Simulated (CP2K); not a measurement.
**wB97X/def2-TZVP run of C2H3O+ (SMILES CC#[O+])**

Aim: the energy change on altering one bond length of C2H3O+ at wB97X/def2-TZVP, from 2 runs. 

The results are computed with CP2K 2026.2.

## Step 1: The system as given

C2H3O+: 6 atoms, total charge +1, spin state singlet. SMILES: `CC#[O+]`. The coordinates come from a PBE0-D4/def2-TZVP relaxation.

Bond lengths: C1–C2 1.418 Å, C2–O3 1.111 Å, C1–H4 1.098 Å, C1–H5 1.098 Å, C1–H6 1.098 Å. Angles: C1–C2–O3 180.0°, C2–C1–H4 108.3°, C2–C1–H5 108.3°, C2–C1–H6 108.3°, H4–C1–H5 110.6°, H4–C1–H6 110.6°, H5–C1–H6 110.6°.

## Step 2: The energy at wB97X/def2-TZVP

Input file job.inp:

```
&force_eval
 method QUICKSTEP
 &dft
  basis_set_file_name ./def2_tzvp.basis
  potential_file_name POTENTIAL
  charge 1
  ! Quickstep
  &qs
   method GAPW
   eps_default 1.0E-10
  &end qs
  ! real-space grids
  &mgrid
   cutoff 280
   rel_cutoff 50
   ngrids 4
  &end mgrid
  &poisson
   periodic NONE
   poisson_solver MULTIPOLE
  &end poisson
  &scf
   scf_guess ATOMIC
   eps_scf 1.0E-07
   max_scf 150
   added_mos 5
   &diagonalization
    algorithm STANDARD
   &end diagonalization
   &mixing
    method DIRECT_P_MIXING
    alpha 0.4
   &end mixing
  &end scf
  ! exchange and correlation
  &xc
   &xc_functional
    &hyb_gga_xc_wb97x
    &end hyb_gga_xc_wb97x
   &end xc_functional
   ! exact exchange
   &hf
    fraction 1.0
    &screening
     eps_schwarz 1.0E-10
    &end screening
    &interaction_potential
     potential_type MIX_CL
     scale_coulomb 0.157706
     scale_longrange 0.842294
     omega 0.3
    &end interaction_potential
    &memory
     max_memory 1050
    &end memory
   &end hf
  &end xc
  ! extra output
  &print
   &moments
    periodic F
    reference COM
    max_moment 1
   &end moments
   &mo ON
    energies T
    occupation_numbers T
    ndigits 6
    &each
     qs_scf 0
    &end each
    add_last NUMERIC
   &end mo
   &lowdin ON
   &end lowdin
   &hirshfeld OFF
   &end hirshfeld
   &mo_molden ON
    ndigits 8
   &end mo_molden
  &end print
 &end dft
 &subsys
  ! box in angstrom
  &cell
   abc 9.7 9.6 9.1
   periodic NONE
  &end cell
  &coord
   C     -0.321600     0.308400    -0.192600
   C      0.617700    -0.592600     0.370000
   O      1.353900    -1.298000     0.810700
   H     -0.073700     0.447100    -1.253200
   H     -1.324100    -0.126000    -0.083500
   H     -0.252100     1.261200     0.348500
  &end coord
  &topology
   &center_coordinates
   &end center_coordinates
  &end topology
  &kind C
   basis_set def2-TZVP
   potential ALL
   lebedev_grid 194
   radial_grid 100
  &end kind
  &kind O
   basis_set def2-TZVP
   potential ALL
   lebedev_grid 194
   radial_grid 100
  &end kind
  &kind H
   basis_set def2-TZVP
   potential ALL
   lebedev_grid 194
   radial_grid 100
  &end kind
 &end subsys
&end force_eval

&global
 project job
 run_type ENERGY
 print_level MEDIUM
&end global
```

The run is started by

```console
$ OMP_NUM_THREADS=1 cp2k.psmp job.inp > job.out
```

Output:

```text
CP2K| version string:                                       CP2K version 2026.2
[...]
 GLOBAL| Method name                                                        CP2K
[...]
 GLOBAL| Run type                                                         ENERGY
[...]
 DFT| Spin restricted Kohn-Sham (RKS) calculation                            RKS
 DFT| Multiplicity                                                             1
[...]
 DFT| Charge                                                                   1
[...]
 FUNCTIONAL| HYB_GGA_XC_WB97X:
[...]
 QS| Method:                                                                GAPW
[...]
 QS| Density cutoff [a.u.]:                                                140.0
[...]
 QS| Relative density cutoff [a.u.]:                                        25.0
[...]
                             - Atoms:                                          6
[...]
                             - Spherical basis functions:                    111
[...]
 Number of electrons:                                                         22
[...]
     1 P_Mix/Diag. 0.40E+00    6.7     0.29252493      -149.5726896378 -1.50E+02
[...]
    19 DIIS/Diag.  0.30E-07    1.3     8.5636E-09      -152.9444812673 -8.53E-14
  *** SCF run converged in    19 steps ***
[...]
  Overlap energy of the core charge distribution:               0.00002406313219
  Self energy of the core charge distribution:               -135.36703534257913
  Core Hamiltonian energy:                                    -19.98257602198387
  Hartree energy:                                              43.79259216383029
  Exchange-correlation energy:                                 -4.23162728543199
  Hartree-Fock Exchange energy:                                -5.97518074136844
[...]
                     Mulliken Population Analysis
 #  Atom  Element  Kind  Atomic population                           Net charge
       1     C        1          6.254949                             -0.254949
       2     C        1          5.659503                              0.340497
       3     O        2          7.849212                              0.150788
       4     H        3          0.746016                              0.253984
       5     H        3          0.745046                              0.254954
       6     H        3          0.745274                              0.254726
 # Total charge                             22.000000                  1.000000
[...]
  Dipole moment [Debye]
    X= -0.2180479E+01 Y=  0.2092403E+01 Z= -0.1311006E+01  Total=      3.2941432
 ENERGY| Total FORCE_EVAL ( QS ) energy [hartree]           -152.944481267333572
[...]
```

Run time: 31 s. Hardware: 1 thread of Arm Neoverse V1, shared host; peak memory 0.61 GiB.

## Step 3: The distorted shape, same level

Input file gas.inp:

```
&FORCE_EVAL
  METHOD QS
  &DFT
    BASIS_SET_FILE_NAME ./def2_tzvp.basis
    POTENTIAL_FILE_NAME POTENTIAL
    CHARGE 1
    # Quickstep
    &QS
      METHOD GAPW
      EPS_DEFAULT 1.0E-10
    &END
    # plane-wave cutoff in Ry
    &MGRID
      CUTOFF 280
      REL_CUTOFF 50
      NGRIDS 4
    &END
    # no periodic images
    &POISSON
      PERIODIC NONE
      POISSON_SOLVER MULTIPOLE
    &END
    # SCF settings
    &SCF
      SCF_GUESS ATOMIC
      EPS_SCF 1.0E-07
      MAX_SCF 80
      ADDED_MOS 10
      &DIAGONALIZATION
        ALGORITHM STANDARD
      &END
      &MIXING
        METHOD DIRECT_P_MIXING
        ALPHA 0.4
      &END
    &END
    &XC
      &XC_FUNCTIONAL
        &HYB_GGA_XC_WB97X
        &END
      &END
      &HF
        FRACTION 1.0
        &SCREENING
          EPS_SCHWARZ 1.0E-10
        &END
        &INTERACTION_POTENTIAL
          POTENTIAL_TYPE MIX_CL
          SCALE_COULOMB 0.157706
          SCALE_LONGRANGE 0.842294
          OMEGA 0.3
        &END
        &MEMORY
          MAX_MEMORY 1050
        &END
      &END
    &END
    &PRINT
      &MOMENTS
        PERIODIC F
        REFERENCE COM
        MAX_MOMENT 1
      &END
      &MO ON
        ENERGIES T
        OCCUPATION_NUMBERS T
        NDIGITS 6
        &EACH
          QS_SCF 0
        &END
        ADD_LAST NUMERIC
      &END
      &LOWDIN ON
      &END
      &HIRSHFELD OFF
      &END
    &END
  &END
  # structure
  &SUBSYS
    &CELL
      ABC 9.7 9.7 9.1
      PERIODIC NONE
    &END
    &COORD
      UNIT bohr
      C     -0.6274344     0.3127421    -0.5173239
      C      1.1475853    -1.3899011     0.5458361
      O      2.5388017    -2.7229139     1.3786384
      H     -0.1589713     0.5748471    -2.5215674
      H     -2.5218849    -0.5081549    -0.3111547
      H     -0.4764000     2.3833226     0.6585696
    &END
    &TOPOLOGY
      &CENTER_COORDINATES
      &END
    &END
    &KIND C
      BASIS_SET def2-TZVP
      POTENTIAL ALL
      LEBEDEV_GRID 194
      RADIAL_GRID 100
    &END
    &KIND O
      BASIS_SET def2-TZVP
      POTENTIAL ALL
      LEBEDEV_GRID 194
      RADIAL_GRID 100
    &END
    &KIND H
      BASIS_SET def2-TZVP
      POTENTIAL ALL
      LEBEDEV_GRID 194
      RADIAL_GRID 100
    &END
  &END
&END

&GLOBAL
  PROJECT gas
  RUN_TYPE ENERGY
  PRINT_LEVEL MEDIUM
&END
```

The run is started by

```console
$ OMP_NUM_THREADS=1 cp2k.psmp -i gas.inp > gas.out 2>&1
```

Output:

```text
CP2K| version string:                                       CP2K version 2026.2
[...]
 GLOBAL| Method name                                                        CP2K
[...]
 GLOBAL| Run type                                                         ENERGY
[...]
 DFT| Spin restricted Kohn-Sham (RKS) calculation                            RKS
 DFT| Multiplicity                                                             1
[...]
 DFT| Charge                                                                   1
[...]
 FUNCTIONAL| HYB_GGA_XC_WB97X:
[...]
 QS| Method:                                                                GAPW
[...]
 QS| Density cutoff [a.u.]:                                                140.0
[...]
 QS| Relative density cutoff [a.u.]:                                        25.0
[...]
                             - Atoms:                                          6
[...]
                             - Spherical basis functions:                    111
[...]
 Number of electrons:                                                         22
[...]
     1 P_Mix/Diag. 0.40E+00    6.7     0.29282749      -149.4978279112 -1.49E+02
[...]
    18 DIIS/Diag.  0.21E-06    1.2     0.00000007      -152.9317254091 -5.12E-13
  *** SCF run converged in    18 steps ***
[...]
  Overlap energy of the core charge distribution:               0.00002335604548
  Self energy of the core charge distribution:               -135.36703534257913
  Core Hamiltonian energy:                                    -20.11561039553465
  Hartree energy:                                              43.89933275948911
  Exchange-correlation energy:                                 -4.19423915817678
  Hartree-Fock Exchange energy:                                -5.96255716438548
[...]
                     Mulliken Population Analysis
 #  Atom  Element  Kind  Atomic population                           Net charge
       1     C        1          6.293984                             -0.293984
       2     C        1          5.655821                              0.344179
       3     O        2          7.852717                              0.147283
       4     H        3          0.743971                              0.256029
       5     H        3          0.742897                              0.257103
       6     H        3          0.710611                              0.289389
 # Total charge                             22.000000                  1.000000
[...]
  Dipole moment [Debye]
    X= -0.2218176E+01 Y=  0.2290857E+01 Z= -0.1254374E+01  Total=      3.4266290
 ENERGY| Total FORCE_EVAL ( QS ) energy [hartree]           -152.931725409136163
[...]
```

Run time: 29 s. Hardware: 1 thread of Arm Neoverse V1, shared host; peak memory 0.61 GiB.

## Step 4: Summary of results

Level: wB97X/def2-TZVP.

| quantity | value |
| --- | --- |
| first shape: total energy | -152.94448 Eh |
| first shape: HOMO energy | -21.63 eV |
| first shape: LUMO energy | -5.79 eV |
| first shape: HOMO–LUMO gap | 15.84 eV |
| distorted shape: total energy | -152.93173 Eh |
| distorted shape: HOMO energy | -20.96 eV |
| distorted shape: LUMO energy | -5.87 eV |
| distorted shape: HOMO–LUMO gap | 15.09 eV |
| energy change with the C1–H6 bond stretched from 1.098 to 1.263 Å | 0.347 eV |

**Reading.** With the C1–H6 bond stretched from 1.098 to 1.263 Å the energy rises by 0.35 eV (33.5 kJ/mol). The first shape isn't relaxed at this level, so the change isn't measured from a minimum.
